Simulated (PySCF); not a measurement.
# Do core-level shifts follow atomic charges?

C3H4O2.
Numbering: `[CH2:1]=[CH:2][O:3][CH:4]=[O:5]`

Binding energies: delta-SCF UKS SCAN, pcX-2 on the ionised atom, pcseg-1 elsewhere, spin-free X2C (PySCF). Charges: PBE0/pcSseg-1 ground-state density, for the ionised atom.

| atom | environment | C 1s (eV) | Mulliken (e) | IAO (e) | Hirshfeld (e) | ESP (e) |
| --- | --- | --- | --- | --- | --- | --- |
| C1 | terminal =CH2 carbon | 290.66 | -0.204 | -0.341 | -0.116 | -0.625 |
| C2 | vinylic carbon bearing oxygen | 292.62 | +0.043 | +0.042 | +0.024 | +0.222 |
| C4 | ester carbonyl carbon | 294.87 | +0.431 | +0.402 | +0.185 | +0.589 |

Problem. Give the correlation coefficient and slope of binding energy on charge for each scheme.

Solution. Hirshfeld: r = 1.00, slope 14.0 eV per e; IAO: r = 1.00, slope 5.7 eV per e; Mulliken: r = 1.00, slope 6.6 eV per e; ESP: r = 0.97, slope 3.3 eV per e. On 3 points no scheme stands out.

Problem. The point-charge model writes a binding energy as kq + V + constant, with V the potential of the other atoms' charges at the site. What does it give with the IAO charges?

Solution. V = Σ 14.40 eV Å × q/r over all other atoms: +4.57 eV at C1, -1.65 eV at C2, -5.68 eV at C4. Fitting binding energy − V to q gives k = 19.5 eV per e and leaves an rms residual of 0.35 eV, against 0.10 eV for the fit on q alone. The model has no term for differences in relaxation between sites.

Spin contamination (⟨S²⟩ against 0.75 for a pure doublet) is marked for C 1s of C4 (0.89), which makes this value less certain. Geometry: PBE0-D3(BJ)/def2-SVP, one conformer, isolated molecule.

Conformer computed: `[CH2:1]=[CH:2][O:3][CH:4]=[O:5]`: C1–C2–O3–C4 -179°, C2–O3–C4–O5 -1°.

Time and hardware: of two timed runs behind this (inputs of 9 atoms), the shorter took 6 s of wall time and the longer 22 s, on one thread (processor not recorded). Of these: PBE0/pcSseg-1 NMR shielding, 6 s.
